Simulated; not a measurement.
A nudged elastic band was laid between two geometries of C₂H₈Si (11 atoms, charge 0, multiplicity 1).

Computed with RKS PBE-D4/def2-SVP.

- movable images: 5
- climbing image: yes
- spring: 5.0 eV/Å²
- optimiser: quadratic models (default)
- start path: IDPP
- force threshold: 0.05 eV/Å
- iteration limit: 60
- end points: relaxed

First end point:

```xyz
11
Properties=species:S:1:pos:R:3
C -1.062 0.978 -0.669
Si -0.312 -0.660 -0.088
C 1.362 -0.397 0.754
H -2.042 0.813 -1.160
H -0.396 1.483 -1.397
H -1.221 1.667 0.186
H -0.141 -1.581 -1.271
H -1.260 -1.333 0.874
H 2.086 0.076 0.060
H 1.792 -1.362 1.090
H 1.260 0.259 1.643
```

Last end point:

```xyz
11
Properties=species:S:1:pos:R:3
C -1.264 0.931 -0.246
Si -0.213 -0.641 -0.298
C 1.473 -0.370 0.519
H -2.249 0.770 -0.729
H -0.757 1.764 -0.774
H -1.446 1.251 0.801
H -0.015 -1.069 -1.731
H -0.942 -1.758 0.409
H 2.081 -1.297 0.498
H 1.354 -0.063 1.578
H 2.043 0.424 -0.006
```

(1) What changes between the two ends?

(2) What energy profile does the band end with?

(3) What is the geometry of the highest image?

(4) What are the harmonic wavenumbers there?

The band took 3 iterations and about 50 core-seconds.

## Answers

(1) No bond is made or broken. The dihedral C1–Si2–C3–H10 goes from -180 to 59°. The two ends are copies of one structure, up to a mirror image or an exchange of like atoms.

(2) It converged. The highest image is number 3 of 0 to 6, 6.5 kJ/mol above the ends, which have the same energy within 2 meV. A vibrational analysis at the climbing image gives one clearly imaginary mode, 163i cm⁻¹: a first-order saddle point.

| image | path coordinate (Å) | energy (kJ/mol) | dihedral C1–Si2–C3–H10 (°) |
| --- | --- | --- | --- |
| 0 | 0.00 | 0.0 | -180 |
| 1 | 0.57 | 1.6 | 160 |
| 2 | 1.14 | 4.9 | 140 |
| 3 | 1.71 | 6.5 | 120 |
| 4 | 2.29 | 4.8 | 100 |
| 5 | 2.87 | 1.5 | 79 |
| 6 | 3.45 | 0.0 | 59 |

(3) 
```xyz
11
Properties=species:S:1:pos:R:3
C -1.235 0.944 -0.349
Si -0.224 -0.654 -0.259
C 1.455 -0.371 0.589
H -2.211 0.770 -0.846
H -0.692 1.723 -0.923
H -1.434 1.343 0.666
H -0.011 -1.185 -1.656
H -1.011 -1.697 0.494
H 2.297 -0.622 -0.087
H 1.559 -0.997 1.498
H 1.573 0.689 0.895
```

(4) 163i, 175, 210, 448, 599, 634, 649, 708, 815, 826, 857, 886, 925, 1214, 1223, 1385, 1386, 1389, 1392, 2140, 2140, 2974, 2979, 3073, 3075, 3077, 3080 cm⁻¹.

Time of the run: 48 s on 1 thread of Arm Neoverse V1 (shared host), peak memory 0.11 GiB.
